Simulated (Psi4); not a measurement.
## Vertical ionisation from total energies

System: lithium hydride (HLi), singlet, at a GFN2-xTB geometry (such geometries of metal compounds can be far from the true shape). Level: B3LYP/3-21G (Psi4). Sums are taken with unrounded values, so a last digit can differ.

Total energies at one geometry, open shells unrestricted:

```json
[
 {"state": "charge +0, multiplicity 1", "E (Eh)": "-8.01844"},
 {"state": "charge +1, multiplicity 2", "E (Eh)": "-7.70171"},
 {"state": "charge +0, multiplicity 3", "E (Eh)": "-7.88514"}
]
```

**Question.** Work out the vertical ionisation energy, the singlet-triplet gap.

**Answer.** IP = E(+1) - E(0) = 0.31673 Eh × 27.2114 eV/Eh = 8.62 eV. The triplet lies 0.13330 Eh = 3.63 eV above the singlet. All are values of this method in this basis, for the states on which the SCF converged; none is measured.
